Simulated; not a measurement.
**A rate constant, worked out**

An elementary step of AlH3SO, closed shell (AlH₃SO ([OH][AlH][SH]) → AlHS ([AlH][S]) + H₂O (still joined by a long Al–O bond); Al–O, S–H broken or loosened, O–H formed or tightened). The start structure is the reactant molecule, and the electronic barrier above it is 1.637 eV by CCSD(T) at an estimated basis limit (MP2 extrapolated from triple and quadruple zeta, plus CCSD(T) − MP2 in triple zeta). Basis: def2-TZVPP and def2-QZVPP; cores frozen in the correlated methods. Extrapolation: Hartree–Fock as exp(−7.88 √X), correlation as X^−2.97. Harmonic wavenumbers at PBE0-D4/def2-TZVP, in cm⁻¹:

Start: 181, 272, 327, 486, 490, 539, 644, 701, 876, 1961, 2704, 3962.

Saddle: 997i, 384, 411, 448, 548, 621, 662, 732, 1124, 1772, 1992, 3850.

Q: Work out the transition-state-theory rate constant at 300 K from these numbers alone (harmonic vibrations; rotation, path degeneracy and anharmonicity left out), and the Wigner tunnelling factor. Use 1 cm⁻¹ = 1.2398 × 10⁻⁴ eV and k_B = 8.617 × 10⁻⁵ eV/K.

A: Zero-point energies, half the sums: start 13143/2 cm⁻¹ = 0.8148 eV; saddle, real modes only, 12544/2 cm⁻¹ = 0.7776 eV.
Barrier with zero-point energy: 1.637 + 0.7776 − 0.8148 = 1.5998 eV.
k_BT = 0.02585 eV, so the barrier is 61.88 k_BT.
Vibrational partition functions from the zero-point level, ln q = −Σ ln(1 − exp(−hν/k_BT)): start 1.473, saddle 0.652.
k = (k_BT/h) exp(ln q‡ − ln q) exp(−E0/k_BT), with log₁₀(k_BT/h in s⁻¹) = 12.80: log₁₀ k = 12.80 + (-0.821 − 61.88)/2.3026 = -14.43, so k ≈ 4 × 10^(-15) s⁻¹.
Wigner factor: 1 + (hν‡/k_BT)²/24 = 1 + (4.78)²/24 = 1.95, too large for this simple formula to be trusted. A change of 1 kcal/mol (0.043 eV) in the barrier would change k by a factor of 5.4 at this temperature.

No T1 diagnostic of these runs exceeds 0.014.

Labels in which every atom is bracketed show which atoms are joined, not bond orders.

For scale, one of the runs: CCSD(T)/def2-TZVPP, 157 basis functions, launched by `dft run in.yaml --threads 2 --pin off --events-out ev --progress --plain --max-ram 4352MiB`. Hardware: 2 CPU threads of an Arm Neoverse V2, shared host. Wall time 12 s; peak host memory 1 GiB.
